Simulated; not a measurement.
in.yaml

```yaml
crystal:
  periodic: [false, false, false]
  atoms:
    - {symbol: Ge, position_ang: [-0.053785, 0.000000, 1.254848]}
    - {symbol: Ge, position_ang: [0.053785, 0.000000, -1.254848]}
    - {symbol: H, position_ang: [0.470334, -1.257455, 1.971621]}
    - {symbol: H, position_ang: [0.470334, 1.257455, 1.971621]}
    - {symbol: H, position_ang: [-0.470334, -1.257455, -1.971621]}
    - {symbol: H, position_ang: [-0.470334, 1.257455, -1.971621]}
basis:
  gaussian: {orbitals: cc-pVDZ}
correlation: {method: sc_nevpt2, electrons: outside_noble_gas, active_space: {window: {electrons: 2, orbitals: 2}}}
magnetization: {spin_polarized: true, initial_magnetization: 0}
```

```sh
$ dft run in.yaml --threads 1 --pin off --events-out ev --progress --plain --max-ram 2393MiB
```

One thing in this input was set wrong on purpose, beside settings that are merely unusual. What is the gravest fault, and what does the program do?

Active space on unrestricted orbitals. How the run ends: refused.
```
Error: invalid value for `correlation.active_space`: it starts from restricted Hartree–Fock orbitals; set hamiltonian.xc: hf without magnetization.spin_polarized
```

Timing: the calculation behind this (6 atoms in its input) lasted 0.03 s of wall time on one thread of Arm Neoverse V1. The host was shared, and the program was a development build.
